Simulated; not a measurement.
Input file:

```yaml
crystal:
  periodic: [false, false, false]
  atoms:
    - {symbol: Si, position_ang: [0.000000, 0.000000, 6.500580]}
    - {symbol: Mg, position_ang: [0.000000, 0.000000, -2.395420]}
    - {symbol: H, position_ang: [0.000000, 0.000000, -4.105160]}
basis:
  gaussian: {orbitals: 6-31G}
magnetization: {spin_polarized: false, initial_magnetization: 1}
correlation: {method: bccd_t, electrons: outside_noble_gas}
```

```sh
$ dft run in.yaml --threads 1 --pin off --events-out ev --progress --plain --max-ram 2393MiB
```

(1) Roughly how long does this take on 1 thread of INTEL XEON PLATINUM 8581C, shared host, and how much host memory?

```
304 factors; integrals over basis functions are off by at most 1.4e-4 eV
mean field evaluation 1: about -13297.4320 eV, gradient 1.1e1 eV
mean field evaluation 2: about -13297.4588 eV, gradient 1.1e1 eV
mean field evaluation 4: about -13297.4681 eV, gradient 1.4e1 eV
mean field evaluation 8: about -13303.6281 eV, gradient 6.7e-1 eV
mean field evaluation 16: about -13303.6304 eV, gradient 1.1e-5 eV
mean field evaluation 32: about -13303.6304 eV, gradient 7.3e-5 eV
mean field evaluation 64: about -13303.6286 eV, gradient 1.8e-1 eV
mean field evaluation 96: about -13303.6311 eV, gradient 1.5e-1 eV
mean field evaluation 128: about -13302.2697 eV, gradient 5.6e0 eV
mean field evaluation 160: about -13303.6284 eV, gradient 7.6e-2 eV
...
mean field -13303.63035534 eV, -488.8993980342 hartree, gradient 2.4e-6 eV, S^2 0.750000; 12 other end points of the search recorded, 0 dependent functions left out
...
determinant -13303.63035534 eV, -488.8993980342 hartree, with singles and doubles -13305.37937345 eV, -488.9636732641 hartree
determinant -13303.62847189 eV, -488.8993288187 hartree, with singles and doubles -13305.37715981 eV, -488.9635919144 hartree
determinant -13301.62360889 eV, -488.8256514624 hartree, with singles and doubles -13305.49907792 eV, -488.9680723222 hartree
determinant -13300.96823766 eV, -488.8015670141 hartree, with singles and doubles -13302.96491798 eV, -488.8749436623 hartree
determinant -13300.94731419 eV, -488.8007980904 hartree, with singles and doubles -13302.95081286 eV, -488.8744253086 hartree
determinant -13300.94547179 eV, -488.8007303837 hartree, with singles and doubles -13302.94792661 eV, -488.8743192409 hartree
determinant -13303.63035534 eV, -488.8993980342 hartree, with singles and doubles -13305.41305289 eV, -488.9649109607 hartree
determinant -13303.62847189 eV, -488.8993288187 hartree, with singles and doubles -13305.41104817 eV, -488.9648372887 hartree
determinant -13301.62360889 eV, -488.8256514624 hartree, with singles and doubles -13306.53902522 eV, -489.0062896806 hartree
...
determinant -13301.40068441 eV, -488.8174591389 hartree, with singles and doubles -13305.47479420 eV, -488.9671799120 hartree
determinant -13301.40068441 eV, -488.8174591389 hartree, with singles and doubles -13306.53898292 eV, -489.0062881261 hartree
unrestricted determinant -13305.27160124 eV, -488.9597127087 hartree, S^2 1.7602
10 core orbitals not correlated: weight in the atoms' cores, before any rotation towards them, 1.000 or more for the frozen orbitals, at most 0.000 for the correlated occupied ones
reference -13301.62360889 eV, -488.8256514624 hartree; 4, 3 occupied and 14, 15 virtual orbitals, 304 factors
second order -4.01908008 eV of doubles, -0.01874599 eV of singles
...
cycle   8  -4.91808463 eV  change    7.4e-4 eV  update   7.7e-4
cycle   9  -4.91801981 eV  change    6.5e-5 eV  update   3.1e-4
cycle  10  -4.91798142 eV  change    3.8e-5 eV  update   1.3e-4
cycle  11  -4.91789646 eV  change    8.5e-5 eV  update   6.8e-5
cycle  12  -4.91792990 eV  change   -3.3e-5 eV  update   3.4e-5
cycle  13  -4.91794330 eV  change   -1.3e-5 eV  update   1.9e-5
cycle  14  -4.91794072 eV  change    2.6e-6 eV  update   8.3e-6
cycle  15  -4.91793719 eV  change    3.5e-6 eV  update   3.8e-6
cycle  16  -4.91794040 eV  change   -3.2e-6 eV  update   2.0e-6
cycle  17  -4.91793950 eV  change    9.0e-7 eV  update   8.4e-7
perturbative correction -0.01175440 eV, -0.0004319661 hartree
WARN: these amplitudes may be one of several solutions (largest doubles amplitude 0.11, level shift 7.71 eV)
Total energy: -13306.55330279 eV, -489.0068143717 hartree
```

The determinant lies 2.01 eV above the lowest one of its kind in the log. The singles that turn the determinant into the Brueckner one have T1 = 0.382, so far that the spin and state of the result can't be checked.

Answers

(1) 2.8 s wall and 0.2 GiB.

Hardware used: one thread of Intel Xeon Platinum 8581C. The machine was shared with other jobs. The program was a development build.
